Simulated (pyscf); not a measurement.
Elementary routes open to H₂B–O–GeH₃ (SMILES B[O][GeH3]) + HCl (SMILES Cl) in the gas phase (singlet surface):
A. HO–GeH₃ (SMILES [OH][GeH3]) + H₂B–Cl (SMILES BCl) (B–O, Cl–H broken; H–O, B–Cl formed)
B. Cl–GeH₃ (SMILES [Cl][GeH3]) + H₂B–OH (SMILES BO) (Ge–O, Cl–H broken; Cl–Ge, H–O formed)

Structures and frequencies: ωB97X-D3(BJ)/def2-SVP in PySCF.

Q: Rank the routes by free-energy barrier at 600 K, lowest first, for ωB97M-D3(BJ)/def2-TZVP energies (ideal gas, 1 atm, RRHO with modes under 100 cm⁻¹ raised to 100, one conformer, R ln 2 for chiral ones without a mode under 150 cm⁻¹).

A: B (35.1 kcal/mol), A (35.8 kcal/mol)

Route B is the fastest of these, ahead of the next by 0.7 kcal/mol. The most stable products are those of B (ΔG = -10.1 kcal/mol), so kinetics and thermodynamics agree. At 1200 K A takes the lead. A: On the reactant side the descent ends in a complex, 5.8 kcal/mol under the separated species and 20.3 kcal/mol under the saddle at ωB97X-D3(BJ)/def2-TZVP. On the product side the descent ends in an adduct with a B–O contact, 19.9 kcal/mol under the separated species and 22.1 kcal/mol under the saddle at ωB97X-D3(BJ)/def2-TZVP. B: On the reactant side the descent ends in a complex, 5.8 kcal/mol under the separated species and 17.3 kcal/mol under the saddle at ωB97X-D3(BJ)/def2-TZVP. On the product side the descent ends in a complex, 4.4 kcal/mol under the separated species and 28.5 kcal/mol under the saddle at ωB97X-D3(BJ)/def2-TZVP. Only these routes are compared; each barrier is that of the saddle found, and lower ones may exist. Elements up to Kr have no core potential and no relativistic terms here.
